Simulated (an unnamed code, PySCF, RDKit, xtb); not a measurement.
# Solving PO2, step by step, part 2 of 2

Given the formula PO2 (odd number of electrons) and nothing else, which arrangement of the atoms is the most stable in the gas at 298.15 K, and what are its properties?

xtb, the unnamed code and PySCF; isolated molecules.

## Step 14: Electronic excitations (TD-CAM-B3LYP/def2-SVPD)

mol.xyz reads:

```xyz
3
O2P
O      1.465045    -1.411959    -2.998204
O     -1.203574    -1.946455    -3.206578
P      0.033712    -1.128279    -3.272991
```

run.py reads:

```python
from pyscf import gto, dft, tdscf

molecule = gto.Mole()
molecule.atom = 'mol.xyz'
molecule.basis = 'def2-svpd'
molecule.spin = 1
molecule.verbose = 3
molecule.max_memory = 1860
molecule.build()

ks = dft.UKS(molecule)
ks.xc = 'cam-b3lyp'
ks = ks.density_fit(auxbasis='def2-universal-jkfit')
ks.grids.level = 2
ks.max_cycle = 100
ks.kernel()
if not ks.converged:
    ks = ks.newton().run(ks.mo_coeff, ks.mo_occ)

e_tot = ks.e_tot
print('E(%s) = %.9f' % ('CAM-B3LYP', e_tot))

td = tdscf.TDA(ks)
td.nstates = 5
td.kernel()
td.analyze()
roots = td.e * 27.211386
osc = td.oscillator_strength()
print('state   eV      nm      f')
for i, (w, f) in enumerate(zip(roots, osc), 1):
    print('%3d %9.4f %8.1f %9.5f' % (i, w, 1239.842 / w, f))
```

Command:

```
$ OMP_NUM_THREADS=1 python run.py
```

Standard output:

```text
WARN: HOMO -0.274059867374035 >= LUMO -0.274059867374034

converged SCF energy = -491.525856452717  <S^2> = 0.75639083  2S+1 = 2.0063807
E(CAM-B3LYP) = -491.525856453
Excitation energies (eV)
[2.55579686 2.7847561  4.21731778 4.84207464 4.89731076]

** Excitation energies and oscillator strengths **
state   eV      nm      f
  1    2.5558    485.1   0.00389
  2    2.7848    445.2   0.00000
  3    4.2173    294.0   0.00697
  4    4.8421    256.1   0.02649
  5    4.8973    253.2   0.02358
```

The roots found:

```csv
excited state,energy (eV),strength
1,2.556,0.0039
2,2.785,0.0000
3,4.217,0.0070
4,4.842,0.0265
5,4.897,0.0236
```

## Step 15: The cation at the same geometry (PBE0/def2-TZVPD)

input.yaml reads:

```yaml
crystal:
  periodic: [false, false, false]
  atoms:
    - {symbol: O, position_ang: [1.465045, -1.411959, -2.998204]}
    - {symbol: O, position_ang: [-1.203574, -1.946455, -3.206578]}
    - {symbol: P, position_ang: [0.033712, -1.128279, -3.272991]}
basis:
  gaussian:
    orbitals: def2-TZVPD
total_charge: 1
hamiltonian:
  xc: pbe0
```

Command:

```
$ dft run input.yaml --threads 1 --pin off --max-ram 2610MiB --events-out events.jsonl --progress --plain --runs-dir runs
```

Standard output:

```text
Warning: RAYON_NUM_THREADS=1 ignored (pool sized by the plan → 1); use --threads N
[... 2 set-up lines as earlier in the session ...]
  parameter a = 0.25
  parameter kappa = 0.804
  parameter beta = 0.06672455060314922
  exchange = (1 - a)*pbe_x(kappa = kappa, mu = beta*pi^2/3) + a*exact_x
  correlation = pbe_c(beta = beta)
660 factors; their error is unknown
mean field evaluation 1: about -13341.1932 eV, gradient 1.1e2 eV
mean field evaluation 2: about -13236.7479 eV, gradient 2.4e2 eV
mean field evaluation 4: about -13364.5850 eV, gradient 1.2e1 eV
mean field evaluation 8: about -13364.9281 eV, gradient 1.6e-1 eV
mean field evaluation 16: about -13364.9281 eV, gradient 2.4e-5 eV
mean field -13364.92807815 eV, -491.1520477982 hartree, gradient 2.4e-5 eV, S^2 0.000000; 0 other end points of the search recorded, 0 dependent functions left out
reference -13364.92810405 eV, -491.1520487503 hartree; 15, 15 occupied and 108, 108 virtual orbitals, 660 factors
Total energy: -13364.92810405 eV, -491.1520487503 hartree
```

Wall time 1.9 s (1 thread of Arm Neoverse V1, shared host).

Difference from the parent: 11.86 eV. Only this spin of the product was run; a higher spin can lie lower.

## Step 16: The anion at the same geometry (PBE0/def2-TZVPD)

input.yaml reads:

```yaml
basis:
  gaussian:
    orbitals: def2-TZVPD
crystal:
  periodic: [false, false, false]
  atoms:
    - {symbol: O, position_ang: [1.465045, -1.411959, -2.998204]}
    - {symbol: O, position_ang: [-1.203574, -1.946455, -3.206578]}
    - {symbol: P, position_ang: [0.033712, -1.128279, -3.272991]}
total_charge: -1
hamiltonian:
  xc: pbe0
scf:
  lower_state_search: off
```

Command:

```
$ dft run input.yaml --threads 1 --pin off --max-ram 2610MiB --events-out events.jsonl --progress --plain --runs-dir runs
```

Standard output, shortened:

```text
Warning: RAYON_NUM_THREADS=1 ignored (pool sized by the plan → 1); use --threads N
[... 2 set-up lines as earlier in the session ...]
[...]
660 factors; their error is unknown
[...]
mean field -13379.77465321 eV, -491.6976493685 hartree, gradient 7.0e-6 eV, S^2 0.000000; 0 other end points of the search recorded, 0 dependent functions left out
reference -13379.77467914 eV, -491.6976503213 hartree; 16, 16 occupied and 107, 107 virtual orbitals, 660 factors
Total energy: -13379.77467914 eV, -491.6976503213 hartree
Checks for a lower state left out: stability, starts, cluster_reference, orbital_swaps, neighbouring_geometries, increment
```

Wall time 1.3 s (1 thread of Arm Neoverse V1, shared host).

Parent less the species with the added electron: 2.99 eV.

## Step 17: The quartet at the same geometry (PBE0/def2-TZVPD)

Changes to input.yaml since step 16:

```diff
@@ -9,6 +9,6 @@
     - {symbol: P, position_ang: [0.033712, -1.128279, -3.272991]}
-total_charge: -1
+magnetization:
+  spin_polarized: true
+  initial_magnetization: 3
 hamiltonian:
   xc: pbe0
-scf:
-  lower_state_search: off
```

Command:

```
$ dft run input.yaml --threads 1 --pin off --max-ram 2610MiB --events-out events.jsonl --progress --plain --runs-dir runs
```

Standard output, shortened:

```text
Warning: RAYON_NUM_THREADS=1 ignored (pool sized by the plan → 1); use --threads N
[... 7 set-up lines as earlier in the session ...]
660 factors; their error is unknown
mean field evaluation 1: about -13368.4442 eV, gradient 3.2e1 eV
mean field evaluation 2: about -13362.4069 eV, gradient 5.2e1 eV
mean field evaluation 4: about -13371.8533 eV, gradient 1.0e0 eV
mean field evaluation 8: about -13371.9053 eV, gradient 3.9e-2 eV
mean field evaluation 16: about -13371.9054 eV, gradient 5.6e-5 eV
mean field evaluation 32: about -13371.9773 eV, gradient 2.0e-4 eV
mean field -13371.97734507 eV, -491.4111035796 hartree, gradient 3.9e-6 eV, S^2 3.762875; 3 other end points of the search recorded, 0 dependent functions left out
reference -13371.97737810 eV, -491.4111047932 hartree; 17, 14 occupied and 106, 109 virtual orbitals, 660 factors
Total energy: -13371.97737810 eV, -491.4111047932 hartree
```

Run time: 17 s. Hardware: 1 thread of Arm Neoverse V1, shared host.

It lies 4.81 eV above the doublet.

## Step 18: Stability of the SCF solution (PBE0/def2-SVP)

input.py reads:

```python
# [O]P=O
from pyscf import gto, dft

mol = gto.Mole()
mol.atom = '''
O        1.465045      -1.411959      -2.998204
O       -1.203574      -1.946455      -3.206578
P        0.033712      -1.128279      -3.272991
'''
mol.verbose = 3
mol.max_memory = 1860
mol.basis = 'def2-svp'
mol.spin = 1
mol.build()

myscf = dft.UKS(mol, xc='pbe0')
myscf = myscf.density_fit(auxbasis='def2-universal-jkfit')
myscf.max_cycle = 100
myscf.grids.level = 3
myscf.kernel()
if not myscf.converged:
    myscf = myscf.newton().run(myscf.mo_coeff, myscf.mo_occ)

etot = myscf.e_tot
print('E = %.10f Eh' % etot)
mo_i, mo_e, stable_i, stable_e = myscf.stability(internal=True, external=True, return_status=True)
print('stable: internal', stable_i, 'external', stable_e)
```

Command:

```
$ OMP_NUM_THREADS=1 python input.py
```

Standard output:

```text
WARN: HOMO -0.274831301042307 >= LUMO -0.27483130104231

converged SCF energy = -491.255884797818  <S^2> = 0.75551151  2S+1 = 2.0055039
E = -491.2558847978 Eh
<class 'pyscf.df.df_jk.DFUKS'> wavefunction is stable in the internal stability analysis
<class 'pyscf.df.df_jk.DFUKS'> wavefunction is stable in the real -> complex stability analysis
<class 'pyscf.df.df_jk.DFUKS'> wavefunction has an UHF/UKS -> GHF/GKS instability
stable: internal True external False
```

The stability test raises a flag; for an open shell a flag towards a general spinor solution can be the free rotation of the spin.

## Step 19: Results

What follows sums up all 2 parts.

| quantity | value |
| --- | --- |
| lowest structure found | [O][P][O] ‡, doublet, C2v |
| next finalist | [O][O][P] ‡, doublet, 121.6 kcal/mol higher in G |
| share at equilibrium, among the finalists | 100.0 % |
| funnel | 2 starts, 2 minima at GFN2-xTB, 2 screening runs, 2 relaxed, 2 ranked |
| harmonic wavenumbers, lowest and highest (PBE0-D3(BJ)/def2-SVP) | 388 and 1332 cm⁻¹ |
| rotational constants, same geometry | 3.131, 0.2828, 0.2594 cm⁻¹ |
| dipole moment (PBE0/def2-TZVPD) | 1.52 D |
| HOMO energy (highest over α and β) (PBE0/def2-TZVPD) | -9.10 eV |
| LUMO energy (lowest over α and β) (PBE0/def2-TZVPD) | -5.28 eV |
| lowest excitation (TD-CAM-B3LYP/def2-SVPD) | 2.56 eV (f = 0.004) |
| strongest of the states computed, same level | 4.84 eV (f = 0.026) |
| vertical ionisation energy (to the singlet cation) | 11.86 eV |
| vertical electron affinity | 2.99 eV |
| vertical quartet less doublet | +4.81 eV |

What this shows: The lowest structure found is `[O][P][O]` ‡. Among the finalists first place is clear (121.6 kcal/mol); structures outside the list aren't covered. GFN2-xTB, r2SCAN-D4/def2-SVP, PBE0-D3(BJ)/def2-SVP, HF/def2-TZVPP and MP2/def2-TZVPP already put its bonding pattern lowest among the structures in one piece; HF/STO-3G favours the doublet [O][O][P] ‡. A large T1 diagnostic among the finalists warns that one reference determinant may not suffice. It concerns: the finalist [O][O][P] ‡ (doublet). The stability test raises a flag; for an open shell a flag towards a general spinor solution can be the free rotation of the spin. Lowest found is not proven lowest: the search is finite, and each finalist counts with one conformer.

‡ marks the bonded skeleton alone, with all bonds drawn single: no Lewis structure was assigned that passes a check against the bond lengths.
